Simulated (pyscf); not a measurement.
H₃Si–CH(Cl)–Cl (SMILES [SiH3]C(Cl)Cl) → Cl–C:–Cl (SMILES Cl[C]Cl) [singlet] + SiH₄ (SMILES [SiH4]), a 1,1-elimination (singlet surface; C–Si, C–H broken, H–Si formed). Structures and frequencies: ωB97X-D3(BJ)/def2-SVP in PySCF. MP2 and CC: frozen core, UHF for open shells. ΔMP2 is the change of the MP2 total energy from the triple- to the quadruple-zeta basis. Energies in kJ/mol from the reactant's lowest minimum found.

Small-basis levels: PySCF, no dispersion term, spherical d functions. 

Problem. In single points HF/3-21G puts the saddle at 473.6 kJ/mol and the reaction energy at +413.0 kJ/mol. Should these be trusted to within a few kcal/mol? Compare with CCSD(T)/def2-TZVPP + ΔMP2(QZVPP).

Solution. CCSD(T)/def2-TZVPP + ΔMP2(QZVPP) gives ΔE‡ = 344.7 kJ/mol and ΔE = +323.3 kJ/mol. HF/3-21G lies 128.9 kJ/mol over it in the barrier and 89.6 kJ/mol over it in the reaction energy, so on this step it does not hold to within 12.6 kJ/mol. CCSD(T)/def2-TZVPP + ΔMP2(QZVPP) has limits of its own. On the reactant side the descent ends in a point that may be a rotor saddle (no frequency run), 12.6 kJ/mol over the lowest minimum found and 340.3 kJ/mol under the saddle at ωB97X-D3(BJ)/def2-TZVP. The same reactants have a lower exit, to H₃Si–CH•–Cl + Cl• (no saddle counted: cutting one bond costs +317.9 kJ/mol at ωB97M-D3(BJ)/def2-TZVP, against +340.6 kJ/mol here). H₃Si–CH(Cl)–Cl lies 358.8 kJ/mol over its isomer H₃C–SiH(Cl)–Cl (electronic energy, ωB97M-D3(BJ)/def2-TZVP). This is the saddle that the search found; another between the same sides may lie lower. The CCSD(T) − MP2 part came from the unnamed code, without density fitting, on the same reference.
